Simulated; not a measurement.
fcc Pt, treated with PBE (plane waves, PAW).

Numerical settings: plane-wave cutoff 520 eV, 18×18×18 k mesh, Fermi–Dirac smearing 0.1 eV, perturbation theory, force constants from a 6×6×6 q mesh, scalar-relativistic PAW data made under PBE.

Quasi-harmonic lattice constant against temperature at zero pressure (zero-point motion included); the last value is withheld.

```tsv
T (K)	lattice constant (Å)
300	3.9824
400	3.9868
500	3.9915
600	3.9963
700	4.0014
800	?
```

Fit a straight line to the rows shown and predict the value at 800 K, and give the mean linear expansion coefficient over the rows shown.

Means: 500 K and 3.99168 Å. Σ(T − T̄)(y − ȳ) = 4.7500 and Σ(T − T̄)² = 100000, so the slope is 4.75e-05 Å/K. Divided by the mean, α = 11.9 × 10⁻⁶/K. At 800 K: 3.99168 + (4.75e-05) × 300 = 4.0059 Å. The run gives 4.0067 Å.

At 300 K the run's own coefficient is 10.9 × 10⁻⁶/K.

Anharmonicity beyond the change of volume is left out.
